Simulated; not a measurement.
Born–Oppenheimer molecular dynamics of F₂H₂Si (5 atoms, charge 0, multiplicity 1). It starts at the highest image of a converged band. Of that band: Neighbouring images differ by up to 1.6 eV, so the band resolves the path poorly. A vibrational analysis at the climbing image gives one clearly imaginary mode, 1200i cm⁻¹: a first-order saddle point.

The calculation used RKS PBE0-D4/def2-SVP.

| Property | Result |
| --- | --- |
| ensemble | NVE (velocity Verlet) |
| time step | 0.5 fs |
| steps asked | 200 |
| starting velocities drawn for | 300 K |
| seed | 10644 |

First frame:

```xyz
5
Properties=species:S:1:pos:R:3
Si -0.307 0.044 0.303
H 0.962 -0.048 1.376
F 1.631 -0.005 0.438
H -0.486 1.173 -0.679
F -0.619 -1.270 -0.602
```

Problem. How far do the bonds stretch over the last three quarters of this one trajectory? (Pairs bonded in most of those frames.)

Solution. 
| bond | mean (Å) | spread (Å) | shortest | longest |
| --- | --- | --- | --- | --- |
| Si1–H2 | 1.574 | 0.190 | 1.27 | 2.00 |
| Si1–F3 | 1.693 | 0.138 | 1.46 | 1.86 |
| Si1–H4 | 1.588 | 0.133 | 1.33 | 1.89 |
| Si1–F5 | 1.624 | 0.042 | 1.55 | 1.68 |

Mean temperature of the second half: 4306 K. The conserved energy stayed within 1.8 meV per atom of its start (net change -0.41 meV per atom), so the integration is sound. The system heated up, since it started high on the potential surface and ran downhill. A run of 0.1 ps of so small a system gives no equilibrium averages. The orbitals stay closed-shell, which can raise the energy where a bond breaks towards radicals; this wasn't checked here.

Time of the run: 3.3 min on 1 thread of Arm Neoverse V2 (shared host), peak memory 0.098 GiB.
